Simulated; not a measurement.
# Lattice constants (Å) in related cells

A. MgF2 (rutile, P4₂/mnm)
B. TiO2 (rutile, P4₂/mnm)

Plane-wave PAW calculations with the program, its PAW set soft_1. Each column's cells are at rest at that level; cells on a host keep its relaxed lattice. The structures are the rest points that the relaxations reached, not proven lowest. Distinct lengths of the conventional cell; for sheets those of the run's cell.

```
system           PBE
------  ------------
A       4.699, 3.094
B       4.644, 2.964
```

With PBE the first length of A exceeds that of B by 0.055 Å.
